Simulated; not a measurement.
Geometry (Å), basis def2-TZVPP:
```xyz
2

F      0.00000     0.00000    -0.64655
F      0.00000     0.00000     0.64655
```

Output of a run of the program:

```
Functional definition: HF
integrals: 0.04 GiB planned
421 factors; integrals over basis functions are off by at most 1.3e-3 eV
mean field: 0.09 GiB planned
mean field evaluation 1: about -5392.7643 eV, gradient 1.5e1 eV
mean field evaluation 2: about -5392.7713 eV, gradient 1.5e1 eV
mean field evaluation 4: about -5393.3968 eV, gradient 1.0e0 eV
mean field evaluation 8: about -5393.4031 eV, gradient 5.1e-4 eV
mean field evaluation 16: about -5393.4031 eV, gradient 1.2e-4 eV
mean field evaluation 32: about -5393.8131 eV, gradient 2.7e-6 eV
mean field evaluation 64: about -5393.4031 eV, gradient 3.8e-6 eV
mean field evaluation 96: about -5389.7783 eV, gradient 9.7e-1 eV
mean field evaluation 128: about -5390.8399 eV, gradient 3.2e1 eV
mean field evaluation 160: about -5386.1708 eV, gradient 5.7e-3 eV
mean field evaluation 192: about -5393.3948 eV, gradient 7.6e-2 eV
mean field -5393.81314625 eV, -198.2189770668 hartree, gradient 2.9e-6 eV, S^2 0.802719; 10 other end points of the search recorded, 0 dependent functions left out
determinant -5393.81314625 eV, -198.2189770668 hartree, with singles and doubles -5407.16852460 eV, -198.7097781686 hartree
determinant -5393.40307293 eV, -198.2039071502 hartree, with singles and doubles -5407.26530128 eV, -198.7133346459 hartree
determinant -5393.81314625 eV, -198.2189770668 hartree, with singles and doubles -5407.25462170 eV, -198.7129421787 hartree
determinant -5393.40307293 eV, -198.2039071502 hartree, with singles and doubles -5407.28832379 eV, -198.7141807075 hartree
determinant -5393.81314625 eV, -198.2189770668 hartree, with singles and doubles -5407.28057865 eV, -198.7138960789 hartree
determinant -5393.40307293 eV, -198.2039071502 hartree, with singles and doubles -5407.28925402 eV, -198.7142148931 hartree
2 core orbitals not correlated
reference -5393.40307293 eV, -198.2039071502 hartree; 7, 6 occupied and 53, 54 virtual orbitals, 421 factors
second order -14.05039088 eV of doubles, -0.00000000 eV of singles
coupled cluster: 0.17 GiB planned
coupled cluster: 0.21 GiB planned
cycle   1  -13.40306346 eV  change   -3.4e-1 eV  update   6.7e-2
cycle   2  -13.81733761 eV  change   -4.1e-1 eV  update   2.3e-2
cycle   3  -13.88647115 eV  change   -6.9e-2 eV  update   9.9e-3
cycle   4  -13.88402736 eV  change    2.4e-3 eV  update   2.8e-3
cycle   5  -13.88525030 eV  change   -1.2e-3 eV  update   9.9e-4
cycle   6  -13.88609800 eV  change   -8.5e-4 eV  update   3.6e-4
cycle   7  -13.88626013 eV  change   -1.6e-4 eV  update   1.2e-4
cycle   8  -13.88615951 eV  change    1.0e-4 eV  update   3.6e-5
cycle   9  -13.88617641 eV  change   -1.7e-5 eV  update   1.2e-5
cycle  10  -13.88618078 eV  change   -4.4e-6 eV  update   4.4e-6
cycle  11  -13.88617713 eV  change    3.7e-6 eV  update   1.4e-6
coupled cluster: 0.21 GiB planned
perturbative correction -0.55288945 eV, -0.0203183125 hartree
WARN: these amplitudes may be one of several solutions (largest doubles amplitude 0.12, level shift 4.56 eV)
Total energy: -5407.84213951 eV, -198.7345330599 hartree
```

Task: Write an input that produces this run.

Result: This is not unique; one that fits is 
Input:
```yaml
crystal:
  periodic: [false, false, false]
  atoms:
    - {symbol: F, position_ang: [-0.00000000, -0.00000000, -0.64654644]}
    - {symbol: F, position_ang: [0.00000000, 0.00000000, 0.64654644]}
basis:
  gaussian:
    orbitals: def2-TZVPP
total_charge: 1
magnetization: {spin_polarized: true, initial_magnetization: 1}
correlation: {method: ccsd_t, electrons: outside_noble_gas}
```
